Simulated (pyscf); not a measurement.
Structures and frequencies: ωB97X-D3(BJ)/def2-SVP in PySCF.

**Question.** For the elementary gas-phase step F–Ge:–F [singlet] + H₂ + H• → F–GeH•–F + H₂ (doublet surface; H–H broken, Ge–H, H–H formed), what barrier and reaction energy does ωB97M-D3(BJ)/def2-TZVP give, measured from the separated reactants?

**Answer.** ΔE‡ = 6.2 kcal/mol, ΔE = -29.3 kcal/mol. Zero-point energy shifts the barrier by +0.6 kcal/mol. It is a three-body hydrogen transfer: H₂ gives one atom to germanium while the free H atom binds the other, with an imaginary mode of 1186i cm⁻¹. This is the saddle that the search found; another between the same sides may lie lower. Elements up to Kr have no core potential and no relativistic terms here.
